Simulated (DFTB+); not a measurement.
# DFTB2-D4 run of NH3S (Thiohydroxylamine)

What is the vertical singlet–triplet gap of NH3S (Thiohydroxylamine) at DFTB2-D4? 

Program for the calculation: DFTB+ 25.1.

6 further runs of the same task are left out: 6 set aside as unsound or not needed.

## 1. The molecule

The species is NH3S (5 atoms), meant as a singlet with charge 0. SMILES: `NS`. The shape is that of a GFN2-xTB optimisation. This is one conformer, not always the lowest.

Bond lengths: N1–S2 1.719 Å, N1–H3 1.015 Å, N1–H4 1.015 Å, S2–H5 1.338 Å. Angles: N1–S2–H5 95.5°, S2–N1–H3 109.8°, S2–N1–H4 109.7°, H3–N1–H4 108.9°.

## 2. Energy and gradient at DFTB2-D4

Input file dftb_in.hsd:

```
Geometry = {
  TypeNames = {
    "N" "S" "H"
  }
  TypesAndCoordinates [Angstrom] = {
    1 -0.162760 -0.507400 -0.231700
    2 0.168270 0.954370 0.610330
    3 0.015040 -1.300690 0.375430
    3 -1.135990 -0.524720 -0.519210
    3 1.115440 1.378440 -0.234860
  }
}

Hamiltonian = DFTB {
  SCC = Yes
  SlaterKosterFiles = Type2FileNames {
    Prefix = "slakos/"
    Separator = ""
    Suffix = ".spl"
    LowerCaseTypeName = Yes
  }
  MaxAngularMomentum = {
    N = "p"
    S = "d"
    H = "s"
  }
  SCCTolerance = 1e-08
  MaxSCCIterations = 300
  Filling = Fermi {
    Temperature [Kelvin] = 300
  }
  SpinPolarisation = Colinear {
    UnpairedElectrons = 0
  }
  SpinConstants = {
    ShellResolvedSpin = No
    N = -0.026
    S = -0.016
    H = -0.072
  }
  Dispersion = DftD4 {
    s6 = 1.0
    s8 = 1.2916225
    s9 = 0.0
    a1 = 0.5965326
    a2 = 4.8778602
  }
}

Analysis = {
  PrintForces = Yes
}

Options = {
  WriteResultsTag = Yes
}

ParserOptions = {
  ParserVersion = 14
}
```

Run with:

```sh
dftb+ > dftb.out
```

Output:

```text
|  DFTB+ development version (commit: a23bfb2)

Reading input file 'dftb_in.hsd'
Parser version: 14

--------------------------------------------------------------------------------
Reading SK-files:
./slakos/nn.spl
./slakos/ns.spl
./slakos/nh.spl
./slakos/ss.spl
./slakos/sh.spl
./slakos/hh.spl
Done.

Processed input in HSD format written to 'dftb_pin.hsd'

Starting initialization...
--------------------------------------------------------------------------------
OpenMP threads:              1
Chosen random seed:          186014395
Current stacksize:           unlimited
Mode:                        Static calculation
Self consistent charges:     Yes
SCC-tolerance:                 0.100000E-07
Max. scc iterations:                    300
Shell resolved Hubbard:      No
Spin polarisation:           Yes
Nr. of up electrons:             7.000000
Nr. of down electrons:           7.000000
Periodic boundaries:         No
Electronic solver:           Relatively robust
Mixer:                       Broyden mixer
Mixing parameter:                  0.200000
Nr. of chrg. vec. in memory:            300
Max. SCC-cycles:                        300
Electronic temperature:              0.950045E-03 H      0.258520E-01 eV
Initial charges:             Set automatically (system chrg:   0.000E+00)
Included shells:             N:  s, p
                             S:  s, p, d
                             H:  s
Using DFT-D4 dispersion corrections
Spin coupling constants:     N   1(s)-1(s):  -0.260000E-01
                             N   1(s)-2(p):  -0.260000E-01
                             N   2(p)-1(s):  -0.260000E-01
                             N   2(p)-2(p):  -0.260000E-01
                             S   1(s)-1(s):  -0.160000E-01
                             S   1(s)-2(p):  -0.160000E-01
                             S   1(s)-3(d):  -0.160000E-01
                             S   2(p)-1(s):  -0.160000E-01
                             S   2(p)-2(p):  -0.160000E-01
                             S   2(p)-3(d):  -0.160000E-01
                             S   3(d)-1(s):  -0.160000E-01
                             S   3(d)-2(p):  -0.160000E-01
                             S   3(d)-3(d):  -0.160000E-01
                             H   1(s)-1(s):  -0.720000E-01
Extra options:
                             Mulliken analysis
                             Force calculation
Force type                   original

--------------------------------------------------------------------------------

***  Geometry step: 0

 iSCC Total electronic   Diff electronic      SCC error
    1   -0.60970597E+01    0.00000000E+00    0.41112161E+00
    2   -0.61004252E+01   -0.60970597E+01    0.77461000E-01
    3   -0.61012493E+01   -0.33654969E-02    0.50194283E-01
    4   -0.61018527E+01   -0.82406447E-03    0.12590140E-01
    5   -0.61018734E+01   -0.60342771E-03    0.78181868E-03
    6   -0.61018739E+01   -0.20698911E-04    0.60175174E-03
    7   -0.61018742E+01   -0.50534397E-06    0.23154517E-04
    8   -0.61018742E+01   -0.24936667E-06    0.58580497E-05
    9   -0.61018742E+01   -0.86490815E-11    0.29141344E-07
   10   -0.61018742E+01   -0.97859498E-11    0.87135361E-08

Total Energy:                       -5.9319552771 H         -161.4167 eV
Extrapolated to 0K:                 -5.9319552771 H         -161.4167 eV
Total Mermin free energy:           -5.9319552771 H         -161.4167 eV
Force related energy:               -5.9319552771 H         -161.4167 eV

--------------------------------------------------------------------------------
--------------------------------------------------------------------------------
--------------------------------------------------------------------------------
Missing                                +       0.01 (100.0%)       0.01 (100.0%)
Total                                  =       0.01 (100.0%)       0.01 (100.0%)
--------------------------------------------------------------------------------
```

detailed.out:

```text
Fermi distribution function

Calculation with static geometry

********************************************************************************
 iSCC Total electronic   Diff electronic      SCC error
   10   -0.61018742E+01   -0.97859498E-11    0.87135361E-08
********************************************************************************

 Total charge:     0.00000000

 Atomic gross charges (e)
 Atom           Charge
    1      -0.24944415
    2      -0.20965792
    3       0.17233781
    4       0.17233094
    5       0.11443331

Nr. of electrons (up):      7.00000000
Atom populations (up)
 Atom       Population
    1       2.62472207
    2       3.10482896
    3       0.41383110
    4       0.41383453
    5       0.44278334

l-shell populations (up)
 Atom Sh.   l       Population
    1   1   0       0.73224159
    1   2   1       1.89248049
    2   1   0       0.89301847
    2   2   1       2.10508473
    2   3   2       0.10672576
    3   1   0       0.41383110
    4   1   0       0.41383453
    5   1   0       0.44278334

Orbital populations (up)
 Atom Sh.   l   m       Population  Label
    1   1   0   0       0.73224159  s
    1   2   1  -1       0.53316486  p_y
    1   2   1   0       0.71202556  p_z
    1   2   1   1       0.64729007  p_x
    2   1   0   0       0.89301847  s
    2   2   1  -1       0.57464056  p_y
    2   2   1   0       0.74959855  p_z
    2   2   1   1       0.78084563  p_x
    2   3   2  -2       0.02954201  d_xy
    2   3   2  -1       0.04854534  d_yz
    2   3   2   0       0.02234172  d_z2
    2   3   2   1      -0.00246438  d_xz
    2   3   2   2       0.00876107  d_x2-y2
    3   1   0   0       0.41383110  s
    4   1   0   0       0.41383453  s
    5   1   0   0       0.44278334  s

Nr. of electrons (down):      7.00000000
Atom populations (down)
 Atom       Population
    1       2.62472207
    2       3.10482896
    3       0.41383110
    4       0.41383453
    5       0.44278334

l-shell populations (down)
 Atom Sh.   l       Population
    1   1   0       0.73224159
    1   2   1       1.89248049
    2   1   0       0.89301847
    2   2   1       2.10508473
    2   3   2       0.10672576
    3   1   0       0.41383110
    4   1   0       0.41383453
    5   1   0       0.44278334

Orbital populations (down)
 Atom Sh.   l   m       Population  Label
    1   1   0   0       0.73224159  s
    1   2   1  -1       0.53316486  p_y
    1   2   1   0       0.71202556  p_z
    1   2   1   1       0.64729007  p_x
    2   1   0   0       0.89301847  s
    2   2   1  -1       0.57464056  p_y
    2   2   1   0       0.74959855  p_z
    2   2   1   1       0.78084563  p_x
    2   3   2  -2       0.02954201  d_xy
    2   3   2  -1       0.04854534  d_yz
    2   3   2   0       0.02234172  d_z2
    2   3   2   1      -0.00246438  d_xz
    2   3   2   2       0.00876107  d_x2-y2
    3   1   0   0       0.41383110  s
    4   1   0   0       0.41383453  s
    5   1   0   0       0.44278334  s

Spin  up
Fermi level:                        -0.1308246233 H           -3.5599 eV
Band energy:                        -2.8859901817 H          -78.5318 eV
TS:                                  0.0000000000 H            0.0000 eV
Band free energy (E-TS):            -2.8859901817 H          -78.5318 eV
Extrapolated E(0K):                 -2.8859901817 H          -78.5318 eV
Input / Output electrons (up):      7.0000000000      7.0000000000

Spin  down
Fermi level:                        -0.1308246233 H           -3.5599 eV
Band energy:                        -2.8859901817 H          -78.5318 eV
TS:                                  0.0000000000 H            0.0000 eV
Band free energy (E-TS):            -2.8859901817 H          -78.5318 eV
Extrapolated E(0K):                 -2.8859901817 H          -78.5318 eV
Input / Output electrons (down):      7.0000000000      7.0000000000

Energy H0:                          -6.1099236321 H         -166.2595 eV
Energy SCC:                          0.0080494479 H            0.2190 eV
Energy SPIN:                         0.0000000000 H            0.0000 eV
Total Electronic energy:            -6.1018741842 H         -166.0404 eV
Repulsive energy:                    0.1706880537 H            4.6447 eV
Dispersion energy:                  -0.0007691465 H           -0.0209 eV
Total energy:                       -5.9319552771 H         -161.4167 eV
Extrapolated to 0:                  -5.9319552771 H         -161.4167 eV
Total Mermin free energy:           -5.9319552771 H         -161.4167 eV
Force related energy:               -5.9319552771 H         -161.4167 eV

Non-constrained calculation

SCC converged

Total Forces
    1     -0.020157993218     -0.073973424119     -0.038645923008
    2      0.016730934225      0.086144683647      0.053165219642
    3      0.003704473076     -0.013946912912      0.001038333207
    4     -0.009544932038     -0.004820970264     -0.009395756419
    5      0.009267517955      0.006596623649     -0.006161873422

Maximal derivative component:        0.861447E-01 au

Dipole moment:   -0.11378112   -0.43533119   -0.23019750 au
Dipole moment:   -0.28920278   -1.10650161   -0.58510374 Debye
```

It took 0.06 s on 1 thread of AMD EPYC 9B14 (Zen 4), shared host.

## 3. The triplet

Input file mol.xyz:

```xyz
5

N     -0.162760    -0.507400    -0.231700
S      0.168270     0.954370     0.610330
H      0.015040    -1.300690     0.375430
H     -1.135990    -0.524720    -0.519210
H      1.115440     1.378440    -0.234860
```

Input file dftb_in.hsd:

```
Geometry = xyzFormat {
  <<< "mol.xyz"
}
Hamiltonian = DFTB {
  SCC = Yes
  SlaterKosterFiles = Type2FileNames {
    Prefix = "slakos/"
    Separator = ""
    Suffix = ".spl"
    LowerCaseTypeName = Yes
  }
  MaxAngularMomentum {
    N = "p"
    S = "d"
    H = "s"
  }
  Charge = 0
  SCCTolerance = 1e-08
  MaxSCCIterations = 300
  Filling = Fermi {
    Temperature [Kelvin] = 300
  }
  SpinPolarisation = Colinear {
    UnpairedElectrons = 2
  }
  SpinConstants {
    ShellResolvedSpin = No
    N = -0.026
    S = -0.016
    H = -0.072
  }
  Dispersion = DftD4 {
    s6 = 1.0
    s8 = 1.2916225
    s9 = 0.0
    a1 = 0.5965326
    a2 = 4.8778602
  }
}
Analysis {
  PrintForces = Yes
}
Options {
  WriteResultsTag = Yes
}
ParserOptions {
  ParserVersion = 14
}
```

Run with:

```sh
dftb+ > run.log
```

Output:

```text
|  DFTB+ development version (commit: a23bfb2)

Reading input file 'dftb_in.hsd'
Parser version: 14

--------------------------------------------------------------------------------
Reading SK-files:
./slakos/nn.spl
./slakos/ns.spl
./slakos/nh.spl
./slakos/ss.spl
./slakos/sh.spl
./slakos/hh.spl
Done.

Processed input in HSD format written to 'dftb_pin.hsd'

Starting initialization...
--------------------------------------------------------------------------------
OpenMP threads:              1
Chosen random seed:          186014556
Current stacksize:           unlimited
Mode:                        Static calculation
Self consistent charges:     Yes
SCC-tolerance:                 0.100000E-07
Max. scc iterations:                    300
Shell resolved Hubbard:      No
Spin polarisation:           Yes
Nr. of up electrons:             8.000000
Nr. of down electrons:           6.000000
Periodic boundaries:         No
Electronic solver:           Relatively robust
Mixer:                       Broyden mixer
Mixing parameter:                  0.200000
Nr. of chrg. vec. in memory:            300
Max. SCC-cycles:                        300
Electronic temperature:              0.950045E-03 H      0.258520E-01 eV
Initial charges:             Set automatically (system chrg:   0.000E+00)
Included shells:             N:  s, p
                             S:  s, p, d
                             H:  s
Using DFT-D4 dispersion corrections
Spin coupling constants:     N   1(s)-1(s):  -0.260000E-01
                             N   1(s)-2(p):  -0.260000E-01
                             N   2(p)-1(s):  -0.260000E-01
                             N   2(p)-2(p):  -0.260000E-01
                             S   1(s)-1(s):  -0.160000E-01
                             S   1(s)-2(p):  -0.160000E-01
                             S   1(s)-3(d):  -0.160000E-01
                             S   2(p)-1(s):  -0.160000E-01
                             S   2(p)-2(p):  -0.160000E-01
                             S   2(p)-3(d):  -0.160000E-01
                             S   3(d)-1(s):  -0.160000E-01
                             S   3(d)-2(p):  -0.160000E-01
                             S   3(d)-3(d):  -0.160000E-01
                             H   1(s)-1(s):  -0.720000E-01
Extra options:
                             Mulliken analysis
                             Force calculation
Force type                   original

--------------------------------------------------------------------------------

***  Geometry step: 0

 iSCC Total electronic   Diff electronic      SCC error
    1   -0.59637628E+01    0.00000000E+00    0.63454141E+00
    2   -0.59700071E+01   -0.59637628E+01    0.11456578E+00
    3   -0.59705098E+01   -0.62442186E-02    0.88437202E-01
    4   -0.59710224E+01   -0.50271553E-03    0.19467585E-01
    5   -0.59710502E+01   -0.51265018E-03    0.32969101E-02
    6   -0.59710510E+01   -0.27765773E-04    0.27274627E-02
    7   -0.59710520E+01   -0.83880752E-06    0.53940412E-03
    8   -0.59710520E+01   -0.95358526E-06    0.12889805E-03
    9   -0.59710520E+01   -0.47326645E-07    0.56533739E-04
   10   -0.59710520E+01   -0.95938457E-09    0.58682520E-05
   11   -0.59710520E+01   -0.43649351E-09    0.11887834E-06
   12   -0.59710520E+01   -0.21360691E-11    0.79020724E-07
   13   -0.59710520E+01   -0.26645353E-14    0.53174917E-08

Total Energy:                       -5.8011331187 H         -157.8569 eV
Extrapolated to 0K:                 -5.8011331187 H         -157.8569 eV
Total Mermin free energy:           -5.8011331187 H         -157.8569 eV
Force related energy:               -5.8011331187 H         -157.8569 eV

--------------------------------------------------------------------------------
--------------------------------------------------------------------------------
SCC                                    +       0.01 ( 81.0%)       0.01 ( 92.3%)
--------------------------------------------------------------------------------
Missing                                +       0.00 ( 19.0%)       0.00 (  7.7%)
Total                                  =       0.01 (100.0%)       0.01 (100.0%)
--------------------------------------------------------------------------------
```

detailed.out:

```text
Fermi distribution function

Calculation with static geometry

********************************************************************************
 iSCC Total electronic   Diff electronic      SCC error
   13   -0.59710520E+01   -0.26645353E-14    0.53174917E-08
********************************************************************************

 Total charge:    -0.00000000

 Atomic gross charges (e)
 Atom           Charge
    1      -0.31818925
    2      -0.14185454
    3       0.17994829
    4       0.17984153
    5       0.10025397

Nr. of electrons (up):      8.00000000
Atom populations (up)
 Atom       Population
    1       2.69816743
    2       4.05357943
    3       0.41545991
    4       0.41544372
    5       0.41734952

l-shell populations (up)
 Atom Sh.   l       Population
    1   1   0       0.73835513
    1   2   1       1.95981230
    2   1   0       0.90610438
    2   2   1       2.47161735
    2   3   2       0.67585769
    3   1   0       0.41545991
    4   1   0       0.41544372
    5   1   0       0.41734952

Orbital populations (up)
 Atom Sh.   l   m       Population  Label
    1   1   0   0       0.73835513  s
    1   2   1  -1       0.57550982  p_y
    1   2   1   0       0.74915271  p_z
    1   2   1   1       0.63514977  p_x
    2   1   0   0       0.90610438  s
    2   2   1  -1       0.82942206  p_y
    2   2   1   0       0.79149488  p_z
    2   2   1   1       0.85070041  p_x
    2   3   2  -2       0.09230055  d_xy
    2   3   2  -1       0.26127507  d_yz
    2   3   2   0       0.06504919  d_z2
    2   3   2   1       0.05138162  d_xz
    2   3   2   2       0.20585125  d_x2-y2
    3   1   0   0       0.41545991  s
    4   1   0   0       0.41544372  s
    5   1   0   0       0.41734952  s

Nr. of electrons (down):      6.00000000
Atom populations (down)
 Atom       Population
    1       2.62002182
    2       2.08827512
    3       0.40459181
    4       0.40471475
    5       0.48239651

l-shell populations (down)
 Atom Sh.   l       Population
    1   1   0       0.73167378
    1   2   1       1.88834803
    2   1   0       0.88818316
    2   2   1       1.10567523
    2   3   2       0.09441673
    3   1   0       0.40459181
    4   1   0       0.40471475
    5   1   0       0.48239651

Orbital populations (down)
 Atom Sh.   l   m       Population  Label
    1   1   0   0       0.73167378  s
    1   2   1  -1       0.53462384  p_y
    1   2   1   0       0.71300592  p_z
    1   2   1   1       0.64071828  p_x
    2   1   0   0       0.88818316  s
    2   2   1  -1       0.35222051  p_y
    2   2   1   0       0.45181780  p_z
    2   2   1   1       0.30163692  p_x
    2   3   2  -2       0.02691488  d_xy
    2   3   2  -1       0.04530584  d_yz
    2   3   2   0       0.01993240  d_z2
    2   3   2   1      -0.00414726  d_xz
    2   3   2   2       0.00641087  d_x2-y2
    3   1   0   0       0.40459181  s
    4   1   0   0       0.40471475  s
    5   1   0   0       0.48239651  s

Spin  up
Fermi level:                        -0.0487683112 H           -1.3271 eV
Band energy:                        -3.0519258516 H          -83.0471 eV
TS:                                  0.0000000000 H            0.0000 eV
Band free energy (E-TS):            -3.0519258516 H          -83.0471 eV
Extrapolated E(0K):                 -3.0519258516 H          -83.0471 eV
Input / Output electrons (up):      8.0000000000      8.0000000000

Spin  down
Fermi level:                        -0.2052127106 H           -5.5841 eV
Band energy:                        -2.5802059246 H          -70.2110 eV
TS:                                  0.0000000000 H            0.0000 eV
Band free energy (E-TS):            -2.5802059246 H          -70.2110 eV
Extrapolated E(0K):                 -2.5802059246 H          -70.2110 eV
Input / Output electrons (down):      6.0000000000      6.0000000000

Energy H0:                          -5.9479001979 H         -161.8506 eV
Energy SCC:                          0.0079876440 H            0.2174 eV
Energy SPIN:                        -0.0311394719 H           -0.8473 eV
Total Electronic energy:            -5.9710520258 H         -162.4806 eV
Repulsive energy:                    0.1706880537 H            4.6447 eV
Dispersion energy:                  -0.0007691465 H           -0.0209 eV
Total energy:                       -5.8011331187 H         -157.8569 eV
Extrapolated to 0:                  -5.8011331187 H         -157.8569 eV
Total Mermin free energy:           -5.8011331187 H         -157.8569 eV
Force related energy:               -5.8011331187 H         -157.8569 eV

Non-constrained calculation

SCC converged

Total Forces
    1     -0.023008879091     -0.103692482296     -0.060728265606
    2      0.016768413565      0.129673347522      0.090669162915
    3      0.005320248772     -0.017016678970     -0.000205482214
    4     -0.010606065151     -0.006115803906     -0.012610938933
    5      0.011526281905     -0.002848382350     -0.017124476162

Maximal derivative component:        0.129673E+00 au

Dipole moment:   -0.11687172   -0.31022082   -0.11757274 au
Dipole moment:   -0.29705831   -0.78850274   -0.29884012 Debye
```

It took 0.06 s on 1 thread of AMD EPYC 9B14 (Zen 4), shared host.

## 4. Outcome

Level: DFTB2-D4.

| quantity | value |
| --- | --- |
| singlet: total energy | -5.93196 Eh |
| singlet: dipole moment | 1.28 D |
| singlet: HOMO energy | -5.71 eV |
| singlet: LUMO energy | -1.41 eV |
| singlet: HOMO–LUMO gap | 4.30 eV |
| singlet: dispersion energy | -2.02 kJ/mol |
| singlet: largest force on an atom | 5.276 eV/Å |
| triplet: total energy | -5.80113 Eh |
| triplet: dipole moment | 0.89 D |
| triplet: HOMO energy (as the program lists it) | -2.21 eV |
| triplet: LUMO energy (as the program lists it) | -0.45 eV |
| triplet: dispersion energy | -2.02 kJ/mol |
| triplet: largest force on an atom | 8.182 eV/Å |
| vertical energy of the triplet above the singlet | 3.560 eV |

At this shape the triplet lies 3.56 eV (82 kcal/mol) above the singlet. The largest force (singlet) is 5.28 eV/Å: the shape isn't a stationary point for this species at this level. The dipole (singlet) comes from point charges on the atoms alone, without atomic dipoles, so it is partial. Mulliken charges (singlet) run from -0.25 on N1 to +0.17 on H3. The dipole (triplet) comes from point charges on the atoms alone, without atomic dipoles, so it is partial.
